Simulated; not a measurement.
The input, for the program:

```yaml
crystal:
  periodic: [false, false, false]
  atoms:
    - {symbol: Al, position_ang: [0.000000, -0.203116, 1.187781]}
    - {symbol: Li, position_ang: [0.000000, 0.433230, -5.219514]}
    - {symbol: H, position_ang: [0.000000, 2.453837, 4.147553]}
basis:
  gaussian: {orbitals: aug-cc-pVTZ, point_charges: [{charge: -1.00, position_ang: [4.916, 0.297, 0.241]}]}
magnetization: {spin_polarized: false, initial_magnetization: 1}
correlation: {method: fci, electrons: all}
```

```sh
$ dft run in.yaml --threads 1 --pin off --events-out ev --progress --plain --max-ram 2393MiB
```

(1) How does this run end?

Answers

(1) Out of memory. The input was made wrong on purpose (too large for memory), so the run isn't a sound calculation of what was asked.
```
1269 factors; integrals over basis functions are off by at most 1.6e-7 eV
mean field evaluation 1: about -6795.2970 eV, gradient 1.0e1 eV
mean field evaluation 2: about -6795.2971 eV, gradient 1.0e1 eV
mean field evaluation 4: about -6795.6840 eV, gradient 7.6e0 eV
mean field evaluation 8: about -6796.6018 eV, gradient 1.3e0 eV
mean field evaluation 16: about -6796.6354 eV, gradient 1.3e-6 eV
mean field -6796.63535927 eV, -249.7717425284 hartree, gradient 5.5e-6 eV, S^2 0.750000; 2 other end points of the search recorded, 0 dependent functions left out
mean field evaluation 32: about -6795.3426 eV, gradient 7.1e0 eV
unrestricted determinant -6797.99363075 eV, -249.8216580845 hartree, S^2 1.7281
reference -6796.63535927 eV, -249.7717425284 hartree; 9, 8 occupied and 110, 111 virtual orbitals, 1269 factors
Error: with its determinants' occupation strings, the run needs 171397.43 GiB of memory, and 2.33 GiB are given
refused for memory
```

The run behind this (3 atoms in its input) lasted 6 s of wall time on one thread of Intel Xeon at 2.6 GHz. The host was shared, and the program was a development build.
